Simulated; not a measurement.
Input for the program: R-B97M-V/def2-TZVPPD on H2O (SMILES O) with ghost functions. Files ending in .json are basis or fitting sets from the Basis Set Exchange.

Input:
```yaml
crystal:
  periodic: [false, false, false]
  atoms:
    - {symbol: O, position_ang: [-0.04880423, 0.63243907, -0.59994090]}
    - {symbol: H, position_ang: [-0.91007277, 0.30571641, -0.87872982]}
    - {symbol: H, position_ang: [-0.00101452, 0.43945104, 0.34582986]}
basis:
  gaussian:
    orbitals: def2-TZVPPD.json
    ghost_atoms:
      - {symbol: As, position_ang: [0.23175042, -0.45490899, 2.87883377]}
      - {symbol: H, position_ang: [-0.19797877, 0.23498299, 4.16490046]}
      - {symbol: H, position_ang: [1.64603571, -0.69837804, 3.38215973]}
      - {symbol: H, position_ang: [-0.25863108, -1.81676989, 3.34834062]}
hamiltonian:
  xc: {name: B97M-V}
scf: {lower_state_search: off}
```

Output:

```
WARN dft: RAYON_NUM_THREADS=1 ignored (pool sized by the plan → 1); use --threads N
Functional definition: B97M-V
these checks for a lower state are left out or cut short: stability, starts, cluster_reference, orbital_swaps, neighbouring_geometries, increment
integrals: 0.08 GiB planned
857 factors; their error is unknown
mean field: 0.63 GiB planned
mean field evaluation 1: about -2075.4142 eV, gradient 5.3e1 eV
mean field evaluation 2: about -2060.7340 eV, gradient 1.0e2 eV
mean field evaluation 4: about -2080.0147 eV, gradient 7.8e-1 eV
mean field evaluation 8: about -2080.0125 eV, gradient 2.3e-1 eV
mean field evaluation 16: about -2080.0125 eV, gradient 3.1e-6 eV
mean field -2080.01249741 eV, -76.4390493967 hartree, gradient 3.1e-6 eV, S^2 0.000000; 0 other end points of the search recorded, 0 dependent functions left out
reference -2080.01255326 eV, -76.4390514493 hartree; 5, 5 occupied and 174, 174 virtual orbitals, 857 factors
Total energy: -2080.01255326 eV, -76.4390514493 hartree
Checks for a lower state left out: stability, starts, cluster_reference, orbital_swaps, neighbouring_geometries, increment
```

The run converged.

Cost: roughly 2.2 core-seconds.
